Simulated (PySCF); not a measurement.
# UMP2/ANO-RCC-MB (sfX2C) run of CH3AlCl (SMILES [CH3][Al][Cl])

What is the vertical doublet–quartet gap of CH3AlCl at UMP2/ANO-RCC-MB (sfX2C)? Input form: a Python script.

The results are computed with PySCF 2.14.0.

**1. Starting point**

The species is CH3AlCl (6 atoms), meant as a doublet with charge 0. SMILES: `[CH3][Al][Cl]`. The shape is that of a PBE0-D4/def2-TZVP optimisation.

Bond lengths: C1–Al2 1.964 Å, Al2–Cl3 2.122 Å, C1–H4 1.093 Å, C1–H5 1.094 Å, C1–H6 1.094 Å. Angles: C1–Al2–Cl3 117.4°, Al2–C1–H4 110.2°, Al2–C1–H5 110.4°, Al2–C1–H6 110.4°, H4–C1–H5 109.1°, H4–C1–H6 109.1°, H5–C1–H6 107.5°.

**2. A single-point energy at UMP2/ANO-RCC-MB (sfX2C)**

File input.py:

```python
from pyscf import gto, mp

molecule = gto.M(
    atom='''
C       -0.441400       0.449000      -0.287200
Al       0.123100      -1.352900       0.254500
Cl       2.028600      -1.546300       1.168800
H        0.335300       1.177300      -0.041400
H       -1.368200       0.727800       0.222100
H       -0.635200       0.481000      -1.363100
''',
    basis='ano-rcc-mb',
    max_memory=1860,
    verbose=4,
    spin=1,
    charge=0,
)

calc0 = molecule.UHF()
calc0 = calc0.sfx2c1e()
calc0.conv_tol = 1e-10
calc0.kernel()
if not calc0.converged:
    calc0 = calc0.newton().run(calc0.mo_coeff, calc0.mo_occ)

pt = mp.MP2(calc0, frozen=11).run()
etot = pt.e_tot
print('Final energy', etot)
```

Command:

```
$ OMP_NUM_THREADS=1 python input.py
```

Log:

```text
PySCF version 2.14.0

[... 94 lines left out ...]
converged SCF energy = -742.853359623993  <S^2> = 0.75487546  2S+1 = 2.0048695
[... 1 line left out ...]
******** <class 'pyscf.mp.ump2.UMP2'> ********
nocc = (np.int64(9), np.int64(8)), nmo = (15, 15)
frozen orbitals 11
E(UMP2) = -742.926486082452  E_corr = -0.0731264584593192
E(SCS-UMP2) = -742.932270782407  E_corr = -0.078911158413803
E_corr(same-spin) = -0.0102006827739001
E_corr(oppo-spin) = -0.0629257756854191
Final energy -742.9264860824524
```

Wall time 2.1 s (1 thread of Arm Neoverse V1, shared host); peak memory 0.14 GiB.

**3. The quartet at the same level**

File calc.py:

```python
from pyscf import gto, mp

mol = gto.M(
    atom=[
    ('C', (-0.441400, 0.449000, -0.287200)),
    ('Al', (0.123100, -1.352900, 0.254500)),
    ('Cl', (2.028600, -1.546300, 1.168800)),
    ('H', (0.335300, 1.177300, -0.041400)),
    ('H', (-1.368200, 0.727800, 0.222100)),
    ('H', (-0.635200, 0.481000, -1.363100)),
],
    basis='ano-rcc-mb',
    max_memory=1860,
    verbose=3,
    spin=3,
    charge=0,
)

hf = mol.UHF()
hf = hf.sfx2c1e()
hf.conv_tol = 1e-10
hf.kernel()
if not hf.converged:
    hf = hf.newton().run(hf.mo_coeff, hf.mo_occ)

pt = mp.MP2(hf, frozen=11).run()
e_final = pt.e_tot
print('E = %.10f Eh' % e_final)
```

Command:

```
$ OMP_NUM_THREADS=1 python calc.py
```

Log:

```text
WARN: HOMO 0.0528154925805241 >= LUMO -0.362514992261821

converged SCF energy = -742.657490076073  <S^2> = 3.7592243  2S+1 = 4.0046095
E(UMP2) = -742.717361904698  E_corr = -0.0598718286252449
E(SCS-UMP2) = -742.722427942661  E_corr = -0.0649378665880469
E = -742.7173619047 Eh
```

It took 2.2 s on 1 thread of Arm Neoverse V1, shared host; peak memory 0.14 GiB.

**4. Results**

At UMP2/ANO-RCC-MB (sfX2C), 11 core orbitals frozen:

| quantity | value |
| --- | --- |
| doublet: total energy | -742.92649 Eh |
| doublet: dipole moment (Hartree–Fock density) | 3.16 D |
| doublet: HOMO energy (Hartree–Fock orbitals) (highest over α and β) | -8.82 eV |
| doublet: LUMO energy (Hartree–Fock orbitals) (lowest over α and β) | 0.69 eV |
| doublet: correlation energy (11 core orbitals frozen) | -73.1 mEh |
| doublet: ⟨S²⟩ of the reference determinant | 0.755 |
| quartet: total energy | -742.71736 Eh |
| quartet: dipole moment (Hartree–Fock density) | 5.48 D |
| quartet: HOMO energy (Hartree–Fock orbitals) (highest over α and β) | -6.12 eV |
| quartet: LUMO energy (Hartree–Fock orbitals) (lowest over α and β) | -3.68 eV |
| quartet: correlation energy (11 core orbitals frozen) | -59.9 mEh |
| quartet: ⟨S²⟩ of the reference determinant | 3.759 |
| vertical energy of the quartet above the doublet | 5.691 eV |

In words: At this shape the quartet lies 5.69 eV (131 kcal/mol) above the doublet. In a minimal basis such a difference can be off by several eV, whatever the method. Mulliken charges (doublet) of the mean-field density run from -0.78 on C1 to +0.87 on Al2; they depend strongly on the basis.
